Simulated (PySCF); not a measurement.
An unknown gives this computed stick spectrum. The calculation used PySCF 2.14.0, density-fitted response routines, TDDFT wB97X-D/def2-SVPD, vertical, gas phase, core orbitals frozen in the response. Geometries: GFN2-xTB, one conformer each.

```csv
state,ν̃ (cm⁻¹),f,"main configurations (H = HOMO, L = LUMO)"
S1,52580,0.129,H→L (95%)
S2,55130,0.0015,H-1→L (98%)
S3,58100,0.0000,H→L+1 (90%)
S4,61730,0.014,H→L+2 (90%)
S5,63350,0.0059,"H→L+3 (46%), H-2→L (41%)"
S6,64420,0.0051,"H-2→L (53%), H→L+3 (40%)"
S7,69880,0.035,H-1→L+1 (86%)
S8,70650,0.019,"H→L+5 (67%), H→L+7 (8%)"
```

Orbital energies (eV): HOMO-3 -12.25, HOMO-2 -11.96, HOMO-1 -10.54, HOMO -9.08, LUMO 1.89, LUMO+1 2.41, LUMO+2 2.93.

Question: Which structure fits? All have the formula C4H5F.
A. `FCC1=CC1`
B. `F[C@H]1C=CC1`
C. `C=C1C[C@@H]1F`
D. `FC=C1CC1`

Answer: A. Its S1 lies at 6.52 eV; the nearest of the others has S1 at 6.22 eV. S1 is HOMO→LUMO (95%). Löwdin shares by element: HOMO carbon 75% or more, hydrogen 7% or more (atoms not listed hold the other 18%); LUMO carbon 76% or more, hydrogen 8% or more (atoms not listed hold the other 15%). At the same level the other candidates give, for their lowest levels:
- `C=C1C[C@@H]1F`: 6.22 eV (f 0.001); 6.84 eV (f 0.058); 7.32 eV (f 0.381); 8.01 eV (f 0.052); 8.56 eV (f 0.018); T1 4.41 eV; HOMO -9.84, LUMO 1.27 eV
- `F[C@H]1C=CC1`: 7.10 eV (f 0.159); 7.27 eV (f 0.001); 7.68 eV (f 0.036); 7.91 eV (f 0.024); 8.50 eV (f 0.028); T1 4.47 eV; HOMO -9.68, LUMO 1.66 eV
- `FC=C1CC1`: 7.27 eV (f 0.012); 7.39 eV (f 0.405); 7.59 eV (f 0.000); 7.88 eV (f 0.000); 8.07 eV (f 0.000); T1 4.57 eV; HOMO -9.23, LUMO 2.07 eV

Shape of the structure used: `[F:1][CH2:2][C:3]1=[CH:4][CH2:5]1`: F1–C2–C3–C4 0°.
Triplets come from the Tamm–Dancoff approximation.

Run times: 4 timed runs behind this (TDDFT wB97X-D/def2-SVPD; inputs of 10 atoms) needed 21 to 28 s of wall time each, on one thread of Arm Neoverse N1. The hosts were shared with other jobs.
